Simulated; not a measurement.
1T (CdI2-type) VSe₂

Method: RPBE (plane waves, PAW).

Numerical settings: plane-wave cutoff 520 eV, spin-polarised with parallel moments, scalar-relativistic PAW data made under PBE.

Cell (measured lattice):

```
VSe2
1.0
    3.35800     0.00000     0.00000
   -1.67900     2.90811     0.00000
    0.00000     0.00000     6.10700
V Se
1 2
Direct
  0.00000   0.00000   0.00000
  0.33333   0.66667   0.25241
  0.66667   0.33333   0.74759
```
Starting moments (μB, in the order of the record's atoms V Se Se): 2.0 0.0 0.0.

```yaml
magnetic moment (largest site, within a sphere): 0.69 μB
```

Note: the magnetic order was assumed, not searched for or taken from measurement; the moments ended far under their starting size, a low-moment state that need not be the lowest; cell and atoms aren't relaxed at this level (largest force 0.32 eV/Å).

Moments are spin moments.

Computed values are for the static lattice.
